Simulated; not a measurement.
Input (wB97X/def2-TZVPD):

Input:
```yaml
crystal:
  periodic: [false, false, false]
  atoms:
    - {symbol: C, position_ang: [-1.15763358, 0.18572947, -0.08382560]}
    - {symbol: C, position_ang: [0.26570953, 0.10976614, 0.43255772]}
    - {symbol: O, position_ang: [1.18190982, -0.41948426, -0.30987838]}
    - {symbol: H, position_ang: [-1.26477062, 0.80054426, -1.01420470]}
    - {symbol: H, position_ang: [-1.83649037, 0.61388792, 0.66762889]}
    - {symbol: H, position_ang: [-1.53070469, -0.81269531, -0.35385456]}
    - {symbol: H, position_ang: [0.52823145, 0.98116356, 1.08706465]}
basis:
  gaussian:
    orbitals: def2-TZVPD
hamiltonian:
  xc: {name: wB97X}
total_charge: -1
magnetization: {spin_polarized: true, initial_magnetization: 1}
```

Output:

```
WARN dft: RAYON_NUM_THREADS=1 ignored (pool sized by the plan → 1); use --threads N
Functional definition: wB97X
integrals: 0.06 GiB planned
736 factors; their error is unknown
integrals: 0.09 GiB planned
290 factors; integrals over basis functions are off by at most 2.2e-5 eV
mean field: 0.81 GiB planned
mean field evaluation 1: about -4184.3675 eV, gradient 1.5e1 eV
mean field evaluation 2: about -4184.6380 eV, gradient 1.6e1 eV
mean field evaluation 4: about -4185.4344 eV, gradient 1.1e0 eV
mean field evaluation 8: about -4185.4287 eV, gradient 3.2e-1 eV
mean field evaluation 16: about -4185.4295 eV, gradient 4.5e-3 eV
mean field -4185.42952124 eV, -153.8116979195 hartree, gradient 7.4e-5 eV, S^2 0.755313; 2 other end points of the search recorded, 0 dependent functions left out
reference -4185.42949373 eV, -153.8116969085 hartree; 13, 12 occupied and 137, 138 virtual orbitals, 736 factors
Total energy: -4185.42949373 eV, -153.8116969085 hartree
```
